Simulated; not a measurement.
Results of LDA (plane waves, PAW) for rock-salt SrTe.

Run with plane-wave cutoff 520 eV, 10×10×10 k mesh, perturbation theory, scalar-relativistic PAW data made under PBE.

The cell has the measured lattice: a = b = c = 6.6400 Å, α = β = γ = 90.00°.

Task: Predict the zone-centre TO phonon frequency and LO(Γ) frequency.

Result: 
* **zone-centre TO phonon frequency**: 112 cm⁻¹
* **LO(Γ) frequency**: 157 cm⁻¹

Note: the cell isn't this level's own, so it is under some stress, which shifts stiffness and frequencies.

Spin–orbit coupling is not included.

It cost about 8 core-minutes (a rough figure) of CPU time.
